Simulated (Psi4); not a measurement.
# CCSD/aug-cc-pVDZ run of CH2F2 (difluoromethane)

Aim: the energy change on altering one bond length of CH2F2 (difluoromethane) at CCSD/aug-cc-pVDZ, from 2 runs. 

Program for the calculation: Psi4 1.11.

2 further runs of the same task are left out: 2 set aside as unsound or not needed.

### Step 1. Starting point

The species is CH2F2 (5 atoms), meant as a singlet with charge 0. As SMILES, `FCF`. Geometry: relaxed at PBE0-D4/def2-TZVP.

Bond lengths: F1–C2 1.351 Å, C2–F3 1.351 Å, C2–H4 1.093 Å, C2–H5 1.094 Å. Angles: F1–C2–F3 108.6°, F1–C2–H4 108.8°, F1–C2–H5 108.8°, F3–C2–H4 108.8°, F3–C2–H5 108.8°, H4–C2–H5 113.0°.

### Step 2. The energy at CCSD/aug-cc-pVDZ

Input file ch2f2.xyz:

```xyz
5
CH2F2
F     -1.073300     0.191200     0.698300
C      0.010100    -0.016900    -0.082300
F      1.090500    -0.179200     0.713200
H     -0.142700    -0.932900    -0.659500
H      0.165300     0.864200    -0.711100
```

Input file job.py:

```python
import psi4

psi4.set_memory(1600000000)
psi4.set_num_threads(1)
psi4.core.set_output_file('output.dat', False)

with open('ch2f2.xyz') as f:
    atoms = ''.join(f.readlines()[2:])
molecule = psi4.geometry('0 1\n' + atoms + 'symmetry c1\nno_reorient\nno_com')

psi4.set_options({
    'reference': 'rhf',
    'puream': True,
    'e_convergence': 1e-09,
    'd_convergence': 1e-08,
    'scf_type': 'pk',
    'num_frozen_docc': 3,
})

result = psi4.energy("ccsd/aug-cc-pVDZ")
print('E =', round(result, 9))
```

Launch:

```
$ python job.py
```

output.dat:

```text
[...]
  Running in c1 symmetry.
[...]
  Nuclear repulsion =   77.468210530799936
[...]
  Multiplicity = 1
[...]
  Nalpha       = 13
  Nbeta        = 13
[...]
    Number of basis functions: 87
[...]
   @RHF iter   1:  -237.88705707917404   -5.88432e-01   3.73285e-03 ADIIS/DIIS
[...]
   @RHF iter  10:  -237.93175299265209   -1.30740e-12   3.02964e-09 DIIS
[...]
    Orbital Energies [Eh]
    ---------------------
    Doubly Occupied:
       1A    -26.326360     2A    -26.326343     3A    -11.417547
       4A     -1.671103     5A     -1.609805     6A     -0.974338
       7A     -0.781184     8A     -0.773997     9A     -0.760394
      10A     -0.669203    11A     -0.634543    12A     -0.622453
      13A     -0.535212
[...]
  @RHF Final Energy:  -237.93175299265209
   => Energetics <=
    Nuclear Repulsion Energy =             77.4682105307999365
    One-Electron Energy =                -484.5949611309413285
    Two-Electron Energy =                 169.1949976074893129
    Total Energy =                       -237.9317529926520933
[...]
 Multipole Moments:
 ------------------------------------------------------------------------------------
     Multipole            Electronic (a.u.)      Nuclear  (a.u.)        Total (a.u.)
 ------------------------------------------------------------------------------------
 L = 1.  Multiply by 2.5417464519 to convert [e a0] to [Debye]
 Dipole X            :         -0.4481403            0.4497548            0.0016145
 Dipole Y            :          0.0924515           -0.1173520           -0.0249005
 Dipole Z            :        -21.3390725           20.4829304           -0.8561420
 Magnitude           :                                                    0.8565056
[...]
      * MP2 total energy                      = -238.483878222014283
[...]
      * CCSD total energy                     = -238.500397354195513
```

On the terminal:

```text
E = -238.500397354
```

Run time: 26 s. Hardware: 1 thread of Intel Xeon Platinum 8259CL at 2.50GHz (Skylake/Cascade Lake), shared host; peak memory 0.65 GiB.

### Step 3. The distorted shape

Input file ch2f2.xyz:

```xyz
5
CH2F2
F     -1.259544    -0.866143     1.452876
C     -0.176144    -1.074243     0.672276
F      0.904256    -1.236543     1.467776
H     -0.328944    -1.990243     0.095076
H      0.165300     0.864200    -0.711100
```

Input file run.py:

```python
import numpy as np
from ase.calculators.psi4 import Psi4
from ase.io import read

atoms = read('ch2f2.xyz')
calc = Psi4(atoms=atoms, method='ccsd', basis='aug-cc-pVDZ', memory='1600MB', num_threads=1, charge=0, multiplicity=1, label='calc')
calc.psi4.set_options({'puream': True, 'e_convergence': 1e-09, 'd_convergence': 1e-08, 'scf_type': 'pk', 'num_frozen_docc': 3})
atoms.calc = calc

print(f'energy: {atoms.get_potential_energy():.6f} eV')
```

Launch:

```
$ python run.py
```

calc.dat:

```text
[...]
  Running in c1 symmetry.
[...]
  Nuclear repulsion =   74.049094938264716
[...]
  Multiplicity = 1
[...]
  Nalpha       = 13
  Nbeta        = 13
[...]
    Number of basis functions: 87
[...]
   @RHF iter   1:  -237.66093601465906   -7.17325e-01   3.92839e-03 ADIIS/DIIS
[...]
   @RHF iter  11:  -237.71651539891531   -1.76499e-11   5.63516e-09 DIIS
[...]
    Orbital Energies [Eh]
    ---------------------
    Doubly Occupied:
       1A    -26.374131     2A    -26.374111     3A    -11.510967
       4A     -1.710154     5A     -1.649126     6A     -0.980169
       7A     -0.814829     8A     -0.798730     9A     -0.761266
      10A     -0.698748    11A     -0.673794    12A     -0.638384
      13A     -0.363149
[...]
  @RHF Final Energy:  -237.71651539891531
   => Energetics <=
    Nuclear Repulsion Energy =             74.0490949382647159
    One-Electron Energy =                -476.8361064488138368
    Two-Electron Energy =                 165.0704961116338154
    Total Energy =                       -237.7165153989153055
[...]
 Multipole Moments:
 ------------------------------------------------------------------------------------
     Multipole            Electronic (a.u.)      Nuclear  (a.u.)        Total (a.u.)
 ------------------------------------------------------------------------------------
 L = 1.  Multiply by 2.5417464519 to convert [e a0] to [Debye]
 Dipole X            :         -0.2794975            0.1797082           -0.0997893
 Dipole Y            :         -1.5113534            0.9157335           -0.5956199
 Dipole Z            :          2.9999916           -3.3184722           -0.3184806
 Magnitude           :                                                    0.6827524
[...]
      * MP2 total energy                      = -238.307045716498777
[...]
      * CCSD total energy                     = -238.338558831736719
```

The script printed:

```text
energy: -6485.522529 eV
```

Wall time 29 s (1 thread of Intel Xeon Platinum 8259CL at 2.50GHz (Skylake/Cascade Lake), shared host); peak memory 0.66 GiB.

### Step 4. What came out

Level: CCSD/aug-cc-pVDZ, 3 core orbitals frozen.

| quantity | value |
| --- | --- |
| first shape: total energy | -238.50040 Eh |
| first shape: HOMO energy (Hartree–Fock orbitals) | -14.56 eV |
| first shape: LUMO energy (Hartree–Fock orbitals) | 0.93 eV |
| first shape: HOMO–LUMO gap (Hartree–Fock orbitals) | 15.50 eV |
| first shape: correlation energy (3 core orbitals frozen) | -568.6 mEh |
| first shape: T1 diagnostic | 0.013 |
| distorted shape: total energy | -238.33856 Eh |
| distorted shape: HOMO energy (Hartree–Fock orbitals) | -9.88 eV |
| distorted shape: LUMO energy (Hartree–Fock orbitals) | -0.62 eV |
| distorted shape: HOMO–LUMO gap (Hartree–Fock orbitals) | 9.26 eV |
| distorted shape: correlation energy (3 core orbitals frozen) | -622.0 mEh |
| distorted shape: T1 diagnostic | 0.025 |
| energy change with the C2–H5 bond stretched from 1.094 to 2.406 Å | 4.404 eV |

**Reading.** One bond (distorted shape) is far stretched, which a spin-restricted single reference describes badly; a broken-symmetry solution may lie lower. With the C2–H5 bond stretched from 1.094 to 2.406 Å the energy rises by 4.40 eV (425 kJ/mol). The first shape isn't relaxed at this level, so the change isn't measured from a minimum. A restricted reference can't describe the breaking bond well at this length. The T1 diagnostic (distorted shape) of 0.025 is above the customary mark for such species, so a single reference may not serve.
